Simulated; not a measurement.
# Appearance energy of a fragment ion: CHF3S → [CF3]+ + HS + e⁻

Species: CHF3S `FC(F)(F)S`, singlet; [CF3]+ `F[C+](F)F`, singlet; HS, doublet. 

Shapes, held fixed at every level: PBE0-D4/def2-TZVP. Programs: an electronic-structure code. Electronic energies: no zero-point or thermal term.

| level | kind | ΔE (eV) | less CCSD(T)/CBS estimate | core time (sum over the molecules) |
| --- | --- | --- | --- | --- |
| r2SCAN0-D4/def2-TZVPP | global hybrid | +12.34 | -0.16 | 12 s |
| wB97M-V/def2-TZVPP | range-separated hybrid | +12.36 | -0.14 | 28 s |
| wB97X-V/def2-TZVPP | range-separated hybrid | +12.40 | -0.10 | 19 s |
| B2PLYP/def2-TZVPP | double hybrid | +12.20 | -0.30 | 13 s |
| CCSD(T)/def2-SVP | coupled cluster or CI | +11.84 | -0.66 | 6.5 s |
| CCSD/def2-SVP | coupled cluster or CI | +11.84 | -0.66 | – |
| CCSD(T)/def2-TZVPP | coupled cluster or CI | +12.20 | -0.30 | 72 s |
| CCSD(T)/CBS estimate | coupled cluster or CI | +12.50 | 0.00 | 1.9 min |

The highest level, CCSD(T)/CBS estimate, gives ΔE = +12.50 eV; the levels span +11.84 to +12.50. The column of differences is taken from that level and isn't an error. No measured value is set beside it here. Open shells run unrestricted unless RO is named. The CBS estimate extrapolates MP2 from def2-TZVPP and def2-QZVPP and adds CCSD(T) − MP2 in the triple-zeta set, cores frozen. The onset seen in experiment also holds zero-point changes and kinetic shifts. Core time is wall time times threads, on shared x86 and Arm servers, and rough.

Cost: 21 of the runs behind this (inputs of 2 to 6 atoms) needed 0.41 to 49 s of wall time each (median 2.7 s), on 2 threads of AMD EPYC 7R13 (where recorded). Among them: CCSD(T)/def2-SVP single point (3 runs), 0.41 to 1.9 s each; PBE0-D4/def2-TZVP vibrational analysis (3 runs), 3.9 to 49 s each. Each time covers all that its run computed. Some hosts were shared with other jobs. The program was a development build.
